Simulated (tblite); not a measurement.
C₅H₅O (doublet state).
SMILES with atom numbers: `[H]/[C:1]=[CH:2]\[C:3]([CH3:4])=[C:5]=[O:6]` (hydrogens: H7 on C1; H8 on C2; H9, H10, H11 on C4)

Structure optimised with GFN2-xTB, isolated species. This method treats the open shell by occupation alone, without spin polarisation.

Q: Give the optimised bond lengths and angles.

A: 
```
                 bond  length (bohr)
                C1=C2          2.439
                C2–C3          2.819
                C3–C4          2.840
                C3=C5          2.455
                C5=O6          2.208
                C1–H7          2.006
                C2–H8          2.047
C4–H9, C4–H10, C4–H11          2.057
```

Bonds in one row agree within 0.02 bohr and their mean is given. A selection of angles:
```
     angle  degrees
  C2–C1–H7    143.7
  C1–C2–C3    125.4
  C1–C2–H8    120.8
  C3–C2–H8    113.9
  C2–C3–C4    118.4
  C2–C3–C5    117.6
  C4–C3–C5    124.0
  C3–C4–H9    110.6
 C3–C4–H10    110.0
 H9–C4–H10    108.9
H10–C4–H11    108.4
  C3–C5–O6    175.8
```

Dihedral angles: C1–C2–C3–C4 0° (synperiplanar).

C3 (carbon bonded to 3 C) is planar (angles 124.0°, 118.4° and 117.6°, sum 360.0°, 0.00 Å off the plane of its three neighbours). Of the pairs four or more bonds apart, C1···H10 is among the closest relative to their van der Waals radii: 2.94 Å, 101 % of the sum of Bondi's values. The C–C distances run from 1.291 Å (C1=C2, drawn double) to 1.503 Å (C3–C4, drawn single), a spread of 0.212 Å. C2 (carbon bonded to 2 C and H) is planar (angles 125.4°, 120.8° and 113.9°, sum 360.0°, 0.00 Å off the plane of its three neighbours). The 6 heavy atoms lie in one plane (0.000 Å rms).

Point group: Cs (tolerance 0.08 Å). Its GFN2-xTB frequencies are all real (lowest 109 cm⁻¹).

One conformer stands for the species.

These are computed values.

Wall time of the runs with 11 atoms in the input: GFN2-xTB geometry optimisation, 0.15 s; GFN2-xTB harmonic vibrations run, 0.19 s. They ran on one thread of Arm Neoverse V1. This isn't a like-for-like benchmark. The hosts were shared with other jobs.
